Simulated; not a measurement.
A made-up structure of C3H2N, doublet:

C1  (0.193, -0.180, -0.108)
C2  (0.272, -1.327, 0.349)
N3  (0.422, -2.541, 0.766)
C4  (-0.187, 1.006, -0.283)
H5  (0.291, 1.617, -1.044)
H6  (-0.992, 1.426, 0.320)
(Å)

It is relaxed with PBE-D4/def2-SVP and then PBE0-D4/def2-TZVP. Atoms count as bonded within 1.22 times the sum of their covalent radii (H–H: 0.88 Å). The end point is not checked to be a true minimum.

Q: Does its bonding change? (A judgement: the text doesn't fix the answer.)

A: By the calculation: No: no bond forms or breaks.

Where it ends: The first stage lowers the energy by 0.84 eV in 9 steps. It ends as C₃H₂N ([CH2][C][C][N]):
```
6
angstrom
C 0.1985 -0.1950 -0.1061
C 0.2886 -1.4375 0.3847
N 0.4262 -2.5371 0.7616
C -0.1899 1.0313 -0.2930
H 0.2696 1.6671 -1.0461
H -0.9929 1.4712 0.2990
```

Labels in which every atom is bracketed show which atoms are joined, not bond orders.

For scale, one of the runs: PBE0-D4/def2-TZVP relaxation, 136 basis functions, launched by `dft run in.yaml --threads 2 --pin off --events-out ev --progress --plain --max-ram 4352MiB`. The run took about 38 s on 2 CPU threads of an Arm Neoverse V2 (shared host).
